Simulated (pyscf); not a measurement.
Structures and frequencies: ωB97X-D3(BJ)/def2-SVP in PySCF.

Problem. ZnH₂ (SMILES [ZnH2]) + HO–SiH₃ (SMILES O[SiH3]) -> HO–SiH₂–ZnH (SMILES O[SiH2][ZnH]) + H₂ (SMILES [H][H])
Surface: singlet. Broken: H–Zn, H–Si. Formed: Si–Zn, H–H. Give ΔE‡ and ΔE from ωB97M-D3(BJ)/def2-TZVP, relative to the separated reactants.

Solution. ΔE‡ = 1.81 eV, ΔE = +0.13 eV. Zero-point energy shifts the barrier by -0.02 eV. It is a four-centre exchange, with an imaginary mode of 230i cm⁻¹. On the reactant side the descent ends in an adduct with a O–Zn contact, 0.36 eV under the separated species and 2.13 eV under the saddle at ωB97X-D3(BJ)/def2-TZVP. HO–SiH₂–ZnH lies 0.66 eV over its isomer H₃Si–O–ZnH (electronic energy, ωB97M-D3(BJ)/def2-TZVP). One saddle was located; it need not be the lowest between these sides. Elements up to Kr have no core potential and no relativistic terms here.
